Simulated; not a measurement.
C4⁻. Charge -1, multiplicity 4. Geometry PBE-D4/def2-TZVPD; atoms count from 1.

```
atom    x (Å)    y (Å)    z (Å)
  C1  -0.4398   0.3940   0.2455
  C2   1.2881  -1.2536  -0.9071
  C3  -1.2881   1.2536   0.9071
  C4   0.4398  -0.3940  -0.2455
```

The highest occupied level of the charge -1 quartet lies above zero (up to 0.94 eV). The electron is either unbound and held by the finite basis, or the level is raised by self-interaction error. At PBE0-D4/def2-TZVPD a doublet of charge -1 lies 2.78 eV below the quartet, each at its own geometry. The structure comes from a short search, and lower isomers may exist.

Question: Estimate the Mulliken populations from the PBE0/def2-TZVPD orbitals of the program.

Answer: 
```json
{"atom": "C1", "charge (e)": "0.53", "spin (α − β)": "0.49"}
{"atom": "C2", "charge (e)": "-1.03", "spin (α − β)": "1.01"}
{"atom": "C3", "charge (e)": "-1.03", "spin (α − β)": "1.01"}
{"atom": "C4", "charge (e)": "0.53", "spin (α − β)": "0.49"}
```
Mulliken values depend strongly on the basis. With diffuse functions, as here, like atoms can get unlike values, and bond orders can come out too low or too high.

Question: Where does the spin sit?

Answer: Summed by element: C 3.00, of 3 unpaired in all. Largest on single atoms: C2 1.01, C3 1.01, C1 0.49.

Question: And the Mayer bond orders between heavy atoms (over 0.3)?

Answer: C1–C4 2.69 (1.28 Å).
